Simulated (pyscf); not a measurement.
**Concerted two-bond exchange: cyclic H₆Si₄ (SMILES [SiH]1=[SiH][SiH2][SiH2]1) + H₂ -> :HSi–SiH₂–SiH₂–SiH₃ [singlet]**

Gas phase, singlet surface, charge 0. Bonds broken: Si1–Si2, H11–H12. Bonds formed: Si1–H11, Si1–H12. Structures and frequencies: ωB97X-D3(BJ)/def2-SVP in PySCF.

Transition state (Å):

```xyz
12

Si    -0.7174    -0.0206     1.6774
Si     1.1396    -0.1283     0.2141
Si    -0.5661     0.4849    -1.3116
Si    -2.1276    -0.6963    -0.0339
H     -0.7152    -0.0116     3.1630
H      1.8195     1.1946     0.5142
H     -0.4485     0.0491    -2.7325
H     -1.0473     1.9069    -1.2895
H     -3.5768    -0.3755     0.0796
H     -1.9170    -2.1699    -0.1302
H     -1.2156     1.5642     1.5205
H     -0.2852     1.4368     1.1472
```

One imaginary mode, 971i cm⁻¹; descent along it reached the two sides named, in the forms told below.

```
bond     change  reactant side (Å)  saddle  product side
-------  ------  -----------------  ------  ------------
Si1–Si2  breaks              2.128   2.367           2.7
H11–H12  breaks              0.761   1.011         2.265
Si1–H11   forms                4.2   1.669         1.496
Si1–H12   forms                3.4   1.610         1.572
```

Electronic energies relative to the separated reactants (kJ/mol):

| level | barrier | reaction energy | reverse barrier |
|---|---|---|---|
| ωB97X-D3(BJ)/def2-TZVP | 119.8 | -28.0 | 147.9 |
| PBE/def2-TZVP | 90.1 | -36.4 | 126.5 |
| r²SCAN/def2-TZVP | 98.9 | -37.0 | 135.9 |
| B3LYP-D3(BJ)/def2-TZVP | 112.9 | -42.7 | 155.6 |
| PBE0-D3(BJ)/def2-TZVP | 93.8 | -41.6 | 135.4 |
| M06-2X/def2-TZVP | 109.5 | -49.2 | 158.7 |
| ωB97M-D3(BJ)/def2-TZVP | 102.7 | -56.6 | 159.2 |
| HF/def2-TZVP | 178.8 | -44.8 | 223.6 |

With ωB97M-D3(BJ)/def2-TZVP energies and thermal terms (ideal gas, 1 atm, RRHO with modes under 100 cm⁻¹ raised to 100, one conformer, R ln 2 for chiral ones without a mode under 150 cm⁻¹), in kJ/mol:

```tsv
T (K)	ΔH‡	ΔG‡	ΔH	ΔG
298	103.5	138.6	-47.4	-18.5
600	100.0	175.8	-49.8	+11.9
900	99.5	213.8	-48.8	+42.6
1200	100.4	251.9	-46.1	+72.7
```

On the product side the descent ends in a point that may be a rotor saddle (no frequency run), 8.7 kJ/mol over the lowest minimum found and 139.1 kJ/mol under the saddle at ωB97X-D3(BJ)/def2-TZVP. What is counted as broken (Si–Si) persists at the end of the descent as a longer contact (2.7 Å) within the single product molecule. :HSi–SiH₂–SiH₂–SiH₃ [singlet] is closed by a dative Si–Si, H–Si contact. :HSi–SiH₂–SiH₂–SiH₃ [singlet] lies 125.8 kJ/mol over its isomer cyclic H₈Si₄ (SMILES [SiH2]1[SiH2][SiH2][SiH2]1) (electronic energy, ωB97M-D3(BJ)/def2-TZVP). One saddle was located; it need not be the lowest between these sides.
